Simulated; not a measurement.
Born–Oppenheimer molecular dynamics of FH$_{5}$Si$_{2}$ (8 atoms, charge 0, multiplicity 1). It starts at the highest image of a converged band. Of that band: A vibrational analysis at the climbing image gives 2 clearly imaginary modes (487i, 122i cm⁻¹): a point of higher order, so a lower path passes nearby.

Theory: RKS PBE0/def2-SVP.

- ensemble: NVE (velocity Verlet)
- time step: 0.5 fs
- steps asked: 200
- starting velocities drawn for: 300 K
- seed: 7211

Frames 5 fs apart, positions in Å, forces in eV/Å.

Velocities at 35 fs (Å/ps):

```
Si -2.79 -0.09 -3.93
Si 1.97 0.01 5.00
H 7.53 -13.75 3.57
H 6.85 4.79 -16.08
H 0.02 -1.19 -18.87
H -3.08 0.68 0.38
F 0.99 0.93 -0.06
H -7.02 -5.91 2.26
```

```xyz
8
Properties=species:S:1:pos:R:3:forces:R:3 time_fs=35 energy_less_start_eV=0.101 T=170
Si -0.352 0.160 0.176 -0.20 -0.15 -0.23
Si 1.081 -0.021 2.046 -0.52 0.90 1.00
H 0.236 -0.541 3.198 0.20 -0.20 -0.48
H 2.422 -0.635 2.146 0.36 -0.14 0.13
H 1.195 1.482 2.357 0.14 -0.66 -0.45
H 1.174 -0.595 0.406 -0.11 0.14 -0.17
F 0.100 1.432 -0.747 0.10 0.13 -0.02
H -0.436 -0.977 -0.813 0.02 -0.02 0.22
8
Properties=species:S:1:pos:R:3:forces:R:3 time_fs=40 energy_less_start_eV=0.033 T=257
Si -0.367 0.159 0.157 -0.14 -0.14 0.40
Si 1.089 -0.019 2.074 0.22 -0.42 -0.52
H 0.293 -0.629 3.169 -0.08 -0.17 -0.01
H 2.481 -0.621 2.086 -0.25 0.08 0.20
H 1.213 1.431 2.226 0.15 0.52 0.05
H 1.145 -0.575 0.393 -0.04 0.08 0.01
F 0.106 1.437 -0.747 0.09 0.07 -0.10
H -0.467 -1.007 -0.782 0.06 -0.03 -0.02
8
Properties=species:S:1:pos:R:3:forces:R:3 time_fs=45 energy_less_start_eV=0.091 T=183
Si -0.383 0.157 0.140 -0.17 0.03 0.75
Si 1.099 -0.019 2.098 0.28 -0.01 -1.36
H 0.335 -0.753 3.130 -0.17 0.08 0.16
H 2.498 -0.594 2.070 -0.19 0.02 0.19
H 1.260 1.461 2.102 -0.06 0.02 0.36
H 1.111 -0.539 0.381 0.20 -0.10 0.20
F 0.113 1.444 -0.749 0.02 -0.09 -0.11
H -0.484 -1.042 -0.755 0.10 0.04 -0.18
8
Properties=species:S:1:pos:R:3:forces:R:3 time_fs=50 energy_less_start_eV=0.171 T=80
Si -0.400 0.155 0.130 -0.15 0.14 0.68
Si 1.110 -0.018 2.110 -0.37 0.38 -1.29
H 0.344 -0.851 3.117 0.05 0.54 -0.21
H 2.482 -0.566 2.099 0.41 -0.19 0.18
H 1.294 1.499 2.060 -0.25 -0.62 0.48
H 1.117 -0.522 0.415 0.14 -0.11 0.27
F 0.120 1.448 -0.752 -0.03 -0.34 -0.02
H -0.477 -1.065 -0.764 0.20 0.22 -0.09
8
Properties=species:S:1:pos:R:3:forces:R:3 time_fs=55 energy_less_start_eV=0.069 T=211
Si -0.419 0.154 0.125 -0.24 0.50 0.45
Si 1.119 -0.017 2.112 0.71 -0.92 -1.27
H 0.351 -0.838 3.071 -0.30 0.17 0.12
H 2.534 -0.572 2.172 -0.18 0.11 0.19
H 1.274 1.431 2.128 -0.16 0.62 0.33
H 1.154 -0.530 0.510 -0.08 -0.01 0.16
F 0.126 1.449 -0.756 -0.02 -0.55 0.12
H -0.422 -1.044 -0.798 0.28 0.08 -0.09
8
Properties=species:S:1:pos:R:3:forces:R:3 time_fs=60 energy_less_start_eV=-0.056 T=372
Si -0.440 0.158 0.124 -0.38 0.63 -0.11
Si 1.134 -0.021 2.103 0.99 -0.09 0.16
H 0.295 -0.783 3.045 -0.28 -0.06 0.06
H 2.556 -0.556 2.289 -0.29 0.21 0.11
H 1.211 1.461 2.272 -0.15 -0.11 -0.05
H 1.175 -0.543 0.629 -0.12 -0.06 -0.48
F 0.133 1.443 -0.758 -0.02 -0.52 0.23
H -0.302 -1.002 -0.850 0.24 -0.01 0.07
8
Properties=species:S:1:pos:R:3:forces:R:3 time_fs=65 energy_less_start_eV=-0.063 T=381
Si -0.464 0.166 0.122 -0.14 0.24 -0.71
Si 1.156 -0.026 2.096 -0.37 0.48 1.40
H 0.185 -0.732 3.022 0.31 0.07 -0.42
H 2.526 -0.498 2.432 0.29 -0.07 0.03
H 1.118 1.474 2.403 0.01 -0.64 -0.47
H 1.171 -0.567 0.648 -0.02 0.06 -0.41
F 0.139 1.431 -0.757 -0.04 -0.16 0.24
H -0.129 -0.961 -0.880 -0.04 0.02 0.34
8
Properties=species:S:1:pos:R:3:forces:R:3 time_fs=70 energy_less_start_eV=0.001 T=300
Si -0.489 0.177 0.114 0.14 -0.13 -0.70
Si 1.177 -0.028 2.099 -0.03 -0.66 0.48
H 0.131 -0.680 2.922 0.05 -0.43 0.04
H 2.542 -0.449 2.577 -0.05 -0.07 -0.28
H 1.024 1.381 2.435 0.08 0.77 -0.29
H 1.161 -0.572 0.588 0.11 0.36 0.48
F 0.144 1.416 -0.753 -0.01 0.35 0.06
H 0.035 -0.922 -0.840 -0.29 -0.19 0.21
8
Properties=species:S:1:pos:R:3:forces:R:3 time_fs=75 energy_less_start_eV=0.004 T=295
Si -0.513 0.186 0.101 0.15 -0.44 -0.45
Si 1.196 -0.034 2.108 -0.15 0.31 0.86
H 0.095 -0.719 2.823 0.10 -0.40 0.18
H 2.551 -0.416 2.660 -0.18 -0.03 -0.33
H 0.952 1.415 2.392 0.25 -0.01 -0.26
H 1.176 -0.501 0.620 0.17 0.20 0.27
F 0.150 1.406 -0.749 0.06 0.65 -0.19
H 0.133 -0.926 -0.752 -0.40 -0.26 -0.07
8
Properties=species:S:1:pos:R:3:forces:R:3 time_fs=80 energy_less_start_eV=0.015 T=281
Si -0.536 0.192 0.083 0.15 -0.69 -0.25
Si 1.214 -0.038 2.124 -1.10 0.92 1.52
H 0.093 -0.840 2.759 0.52 0.16 -0.02
H 2.534 -0.395 2.675 0.38 -0.14 0.01
H 0.936 1.455 2.293 0.27 -0.63 0.06
H 1.230 -0.390 0.691 0.11 -0.20 -0.78
F 0.156 1.404 -0.747 0.11 0.57 -0.35
H 0.137 -0.985 -0.678 -0.43 0.01 -0.18
8
Properties=species:S:1:pos:R:3:forces:R:3 time_fs=85 energy_less_start_eV=-0.009 T=312
Si -0.557 0.192 0.064 0.31 -0.50 0.08
Si 1.224 -0.036 2.151 0.34 -0.48 -0.36
H 0.192 -0.940 2.703 -0.09 0.00 0.27
H 2.582 -0.400 2.681 -0.07 0.04 -0.10
H 0.975 1.392 2.212 -0.11 0.71 0.52
H 1.307 -0.314 0.634 -0.11 -0.14 0.31
F 0.164 1.409 -0.749 0.01 0.24 -0.38
H 0.041 -1.045 -0.650 -0.27 0.13 -0.35
8
Properties=species:S:1:pos:R:3:forces:R:3 time_fs=90 energy_less_start_eV=-0.008 T=311
Si -0.576 0.188 0.045 0.37 0.03 0.26
Si 1.237 -0.036 2.175 0.61 0.10 -0.90
H 0.280 -1.032 2.703 -0.22 0.13 0.26
H 2.621 -0.397 2.668 -0.22 0.13 -0.08
H 0.998 1.438 2.244 -0.09 -0.19 0.51
H 1.359 -0.274 0.628 -0.29 -0.13 0.58
F 0.172 1.416 -0.756 -0.17 -0.21 -0.26
H -0.118 -1.076 -0.703 0.01 0.15 -0.36
```

Of the whole run (100 fs, mean temperature of the second half 308 K): The conserved energy stayed within 0.064 meV per atom of its start (net change 0.012 meV per atom), so the integration is sound. A run of 0.1 ps of so small a system gives no equilibrium averages. The orbitals stay closed-shell, which can raise the energy where a bond breaks towards radicals; this wasn't checked here.

Run time: 7 min on 1 thread of Arm Neoverse V2, with other jobs on the host, peak memory 0.14 GiB.
